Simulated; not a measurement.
Redistribution: C4H9Cl + C2H6O → C4H10O + C2H5Cl

Species: C4H9Cl (1-chloro-2-methylpropane) `CC(C)CCl`, singlet; C2H6O (ethanol) `CCO`, singlet; C4H10O (2-methyl-1-propanol) `CC(C)CO`, singlet; C2H5Cl (chloroethane) `CCCl`, singlet. The partners trade Cl for OH; both sit on C, so the bond types are kept.

Shapes, held fixed at every level: PBE0-D4/def2-TZVP. Flexible molecules stand in one conformer, not always the lowest. Programs: an electronic-structure code. Electronic energies: no zero-point or thermal term.

```
               level                    kind  ΔE (kJ/mol)  less CCSD(T)/CBS estimate core time (sum over the molecules)
   PBE-D4/def2-TZVPP                     GGA         +0.8                       -0.3                               33 s
  PBE0-D4/def2-TZVPP           global hybrid         +0.8                       -0.3                               34 s
  wB97M-V/def2-TZVPP  range-separated hybrid         +0.6                       -0.5                            1.8 min
  wB97X-V/def2-TZVPP  range-separated hybrid         +0.6                       -0.5                               79 s
  CCSD(T)/def2-TZVPP   coupled cluster or CI         +1.0                       -0.1                             29 min
     CCSD/def2-TZVPP   coupled cluster or CI         +0.8                       -0.3                                  –
CCSD(T)/CBS estimate   coupled cluster or CI         +1.1                        0.0                             34 min
```

The highest level, CCSD(T)/CBS estimate, gives ΔE = +1.1 kJ/mol; the levels span +0.6 to +1.1. That is about zero within the method's error. The column of differences is taken from that level and isn't an error. No measured value is set beside it here. The CBS estimate extrapolates MP2 from def2-TZVPP and def2-QZVPP and adds CCSD(T) − MP2 in the triple-zeta set, cores frozen. Core time is wall time times threads, on shared x86 and Arm servers, and rough.

Time and hardware: 23 of the runs behind this (inputs of 8 to 15 atoms) took 1.9 s to 6.7 min of wall time each (median 7 s), on 2 to 4 threads of various Arm Neoverse and Intel Xeon processors (where recorded). For example: PBE-D4/def2-TZVPP single point (4 runs), 1.9 to 4.5 s each; wB97X-V/def2-TZVPP single point (4 runs), 5.5 to 11 s each; wB97M-V/def2-TZVPP single point (4 runs), 7 to 16 s each; CCSD(T)/def2-TZVPP single point (4 runs), 26 s to 6.7 min each. Each time covers all that its run computed. Some hosts were shared with other jobs. The program was a development build.
